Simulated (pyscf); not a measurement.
PySCF, gas phase, ωB97X-D3(BJ)/def2-SVP geometries.

SMILES: [OH][Hf]([F])([F])[F]
```xyz
6

O     -0.1454     0.0524     1.3253
Hf     0.2552     0.2828    -0.5296
F      1.7853     1.4185    -0.7318
F     -1.2366     1.0775    -1.4344
F      0.6376    -1.4128    -1.3368
H     -0.3510    -0.0667     2.2510
```

### Question
List the bond dissociation enthalpies at 298 K of `[OH][Hf]([F])([F])[F]` from ωB97M-D3(BJ)/def2-TZVP, from the weakest bond up.

### Answer
H–O to [O–Hf(F)(F)–F]• + H•: 125.6 kcal/mol; Hf–O to OH• + [F–Hf(F)–F]•: 130.4 kcal/mol; F–Hf to [HO–Hf(F)–F]• + F•: 156.8 kcal/mol. Ring and multiple bonds, and those that leave no two simple radicals, are not listed. The radicals are drawn with the spin at the cut bond; how far it spreads was not checked. Other isomers of [O–Hf(F)(F)–F]•, [HO–Hf(F)–F]• were not searched in full and may lie lower. Left out: the spin-orbit lowering of F, OH. Open-shell species with a d-block atom are single-reference here; other states, and whether the spin sits on metal or ligand, were not checked. Elements past Kr carry the def2 core potentials, without spin-orbit coupling.
